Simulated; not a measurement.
Program: an electronic-structure code.

The input (input.yaml):

```yaml
crystal:
  periodic: [false, false, false]
  atoms:
    - { symbol: "N", position_ang: [-0.041641, -0.032093, -1.878562] }
    - { symbol: C, position_ang: [0.028213, 0.210134, -0.501546] }
    - { symbol: O, position_ang: [-0.450875, 1.215299, 0.083278] }
    - { symbol: H, position_ang: [-0.742811, 0.49241, -2.438091] }
    - { symbol: H, position_ang: [0.137951, -0.999258, -2.206498] }
    - { symbol: H, position_ang: [0.637305, -0.536254, 0.169219] }
    - { symbol: O, position_ang: [-1.057645, -0.101789, 2.812632] }
    - { symbol: S, position_ang: [0.363531, 0.487525, 2.359303] }
    - { symbol: O, position_ang: [1.126071, -0.735875, 1.600266] }
basis:
  gaussian: { orbitals: STO-3G }
hamiltonian:
  xc: pbe0
  dispersion: d4
md:
  timestep: -0.5
  n_steps: 25
  ensemble: nvt_nose_hoover
  temperature: 700.0
  initial_velocities: maxwell_boltzmann
  seed: 297155
  nose_hoover: { tau: 1.0, chain_length: 1 }
scf:
  lower_state_search: "off"
```

Launched with:

```bash
$ dft run input.yaml --threads 1 --pin off --max-ram 2048MiB --backend cpu --events-out ev --progress --plain --runs-dir out
```

Does this input run?

The program refused the input.

```
Error: invalid value for `md.timestep`: must be finite and > 0; got -0.5 fs
```

Time and hardware: the PBE0-D4/STO-3G dynamics run behind this (9 atoms in its input) lasted 0.04 s of wall time on one thread of Arm Neoverse N1. The host was shared, and the program was a development build.
